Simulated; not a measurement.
Molecule: cyclopropene, C3H4, charge 0, multiplicity 1. SMILES: C1C=C1
Geometry: optimised at B3LYP-D3(BJ)/def2-TZVP.

Wanted: enthalpy of formation at 298 K, in kcal/mol. Terms: UHF or UKS for open shells; non-relativistic; no dispersion term unless named; spin-orbit terms left out; six Cartesian d functions in 6-31G* and its kin unless marked 5d. Ab initio and DFT rows: single points at B3LYP-D3(BJ) geometries, with unscaled harmonic terms from B3LYP/6-31G* at its own minima, enthalpies of formation by atomisation with measured atoms.

```csv
species,coefficient,"E at B3LYP/6-31G*, Eh","E at PBE0/def2-TZVPD, Eh","H(298 K) - E, kcal/mol"
C1=CC1,+1,-116.61886,-116.51701,37.98
C atom,-3,-37.84628,-37.80543,-
H atom,-4,-0.50027,-0.50104,-
```

The atoms take no thermal term, since their enthalpies of formation at 0 K are used: the result is the sum of coefficient times E, plus the molecule's thermal term, plus number times (enthalpy of formation minus H(298) - H(0)) over the atoms. Measured values of the atoms (G2/97 table in ASE), kcal/mol:

```csv
atom,number,enthalpy of formation of the gas at 0 K,H(298) - H(0) of the element's standard state
C,3,169.98,0.25
H,4,51.63,1.01
```

Measured values: Active Thermochemical Tables 1.112 (ions: stationary electron), as tabulated in the package chemicals; they hold spin-orbit and core effects, anharmonicity.  Value to compare with, the measured value: 67.9 kcal/mol. 1 Eh = 627.5095 kcal/mol.

Task: Work the quantity out at each level, and compare with the measured value.

Result: 
- B3LYP/6-31G*: the sum of coefficient times E is -1.07894 Eh, or -677.05 kcal/mol; the thermal terms add 37.98; the atoms' measured terms add 711.67. Result: 72.6 kcal/mol. Its error against the measured value is 4.7 kcal/mol.
- PBE0/def2-TZVPD: the sum of coefficient times E is -1.09656 Eh, or -688.10 kcal/mol; the thermal terms add 37.98; the atoms' measured terms add 711.67. Result: 61.5 kcal/mol. Its error against the measured value is -6.4 kcal/mol.
